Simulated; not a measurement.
Reaction: CH3S (SMILES C[S], doublet) → CH3S (SMILES S[CH2], doublet)
Each species at its own B3LYP-D3(BJ)/def2-TZVP minimum.

Property: isomerisation energy (0 K, harmonic B3LYP-D3(BJ) zero-point energies), in kcal/mol. Open shells are spin-unrestricted; no spin-orbit coupling. CBS(X,Y): correlation extrapolated as X^-3, Hartree-Fock from the larger set (Q,5: extrapolated as (X+1)exp(-9√X)). A bracket is a step between two methods taken in the basis named. Functionals run without relativity, which enters their misses. 'core' is core correlation in cc-pwCVTZ (1s frozen past Ne), 'X2C' scalar relativity in cc-pVTZ-DK, both at CCSD(T).

CCSD(T)/CBS(cc-pV(Q+d)Z,cc-pV(5+d)Z) + [CCSDT(Q) - CCSD(T)]/cc-pV(D+d)Z + core + X2C gives 7.3 kcal/mol.

How far off this value is PBE/def2-TZVPD, in which direction, and which of these levels come nearer: B3LYP/def2-TZVPD, PBE0/def2-TZVPD, wB97M-V/def2-TZVPD, CCSD(T)/CBS(cc-pV(Q+d)Z,cc-pV(5+d)Z) + core + X2C?

PBE gives 5.9 kcal/mol, 1.4 kcal/mol below it. Differences of the others: B3LYP/def2-TZVPD 0.3; PBE0/def2-TZVPD -0.3; wB97M-V/def2-TZVPD 0.2; CCSD(T)/CBS(cc-pV(Q+d)Z,cc-pV(5+d)Z) + core + X2C 0.2 kcal/mol. Nearer than PBE: B3LYP/def2-TZVPD, PBE0/def2-TZVPD, wB97M-V/def2-TZVPD, CCSD(T)/CBS(cc-pV(Q+d)Z,cc-pV(5+d)Z) + core + X2C.
